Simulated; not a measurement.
## Cost against result

The pair of CO (SMILES [C-]#[O+], atoms 1–2) and CH$_{3}$Cl (SMILES CCl, atoms 3–7), both closed shells, in one local arrangement (a lower one may exist), relaxed at PBE0-D4/def2-TZVP:

```
7
angstrom
C 0.0166 0.2920 -2.9204
O 0.8739 -0.1651 -2.3544
C -0.0624 -0.0868 1.1211
Cl -1.4603 0.6558 0.3214
H -0.3961 -0.9808 1.6424
H 0.3538 0.6287 1.8262
H 0.6746 -0.3437 0.3637
```

Interaction energies are counterpoise-corrected; the time is that of the whole pair.

Computed with an electronic-structure code (basis: as named in each row); correlated methods freeze the cores. B3LYP uses VWN-RPA correlation. Extrapolation: Hartree–Fock as exp(−7.88 √X), correlation as X^−2.97.

Times are rough, for one single point on 4 threads of a shared host (Arm Neoverse V1).

The estimate by CCSD(T) at an estimated basis limit (MP2 extrapolated from triple and quadruple zeta, plus CCSD(T) − MP2 in triple zeta) is -4.1 kJ/mol.

```csv
method,basis,time (s),interaction energy (kJ/mol),method less estimate
HF,STO-3G,under 1,-0.3,3.9
PBE-D4,STO-3G,under 1,-3.8,0.4
SPW92,def2-SVP,under 1,-6.6,-2.4
PBE-D4,def2-SVP,under 1,-4.9,-0.7
B3LYP-D4,6-31G,under 1,-5.4,-1.3
PBE0-D4,def2-SVP,under 1,-4.8,-0.6
CCSD(T),def2-SVP,1,-0.8,3.3
PBE-D4,def2-TZVPPD,1,-4.9,-0.8
revPBE-D4,def2-TZVPPD,1,-3.5,0.6
BLYP-D4,def2-TZVPPD,2,-3.6,0.5
PBE0-D4,def2-TZVPPD,2,-4.7,-0.6
B3LYP-D4,def2-TZVPPD,2,-4.4,-0.2
wB97M-V,def2-SVP,2,-4.1,0.0
HSE06-D4,def2-TZVPPD,2,-4.7,-0.6
r2SCAN-D4,def2-TZVPPD,3,-4.1,0.1
B2PLYP,def2-TZVPPD,4,-1.2,2.9
wB97X-V,def2-TZVPPD,4,-4.6,-0.4
wB97M-V,def2-TZVPPD,5,-4.3,-0.2
B97M-V,def2-TZVPPD,6,-4.6,-0.5
MP2,def2-QZVPPD,10,-3.6,0.6
CCSD(T),def2-TZVPPD,53,-3.3,0.8
```

No T1 diagnostic of these runs exceeds 0.020.
